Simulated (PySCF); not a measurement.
Isomers of C3H5NO, one conformer each. Method: core-valence-separated Tamm–Dancoff BHandHLYP/aug-pcX-1 (pcseg-1 on H) in PySCF, non-relativistic, gas phase, PBE0-D3(BJ)/def2-SVP geometry. The energies are unshifted.

P. `N(=C=O)CC` (ethylisocyanate)
Q. `N(C=O)C=C` (N-vinylformamide)

Main lines, eV (oscillator strength):
1. C K: 282.8 (0.053), 283.7 (0.066), 284.7 (0.082), 285.5 (0.010), 286.0 (0.022); N K: 400.3 (0.018), 400.6 (0.025), 401.5 (0.017); O K: 529.3 (0.044), 534.2 (0.005), 534.9 (0.005)
2. C K: 285.5 (0.011), 286.2 (0.029), 286.2 (0.086), 286.4 (0.029), 287.0 (0.013); N K: 399.3 (0.028), 399.9 (0.042), 403.3 (0.010); O K: 532.2 (0.037), 533.2 (0.036), 534.0 (0.006), 536.3 (0.013)
Listed: the first five lines at most of each edge with a tenth or more of its strongest line's intensity; roots within 0.03 eV on the same or equivalent atoms are summed. Only the lowest roots were sought, and the top ones are left out.

**Question.** Which spectrum belongs to which isomer?

**Answer.** 1 = Q, 2 = P.
- P: first C line listed at 285.5 eV, hole on the methyl carbon; first N line listed at 399.3 eV, hole on the isocyanate nitrogen; first O line listed at 532.2 eV, hole on the oxygen bonded to C.
- Q: first C line listed at 282.8 eV, hole on the terminal =CH2 carbon (1s→π*); first N line listed at 400.3 eV, hole on the amide nitrogen; first O line listed at 529.3 eV, hole on the amide oxygen (1s→π*).

**Question.** What are the ground-state energies of the isomers at BHandHLYP/aug-pcX-1 (pcseg-1 on H), relative to the lowest?

**Answer.** P 0.0, Q 33.4 kJ/mol (electronic energies on these geometries, no dispersion or zero-point terms).

Time and hardware: of two timed runs behind this (inputs of 10 atoms), the shorter needed 10 s of wall time and the longer 20 s, on one thread of Arm Neoverse V2 (where recorded). Some hosts were shared, so the times are rough.
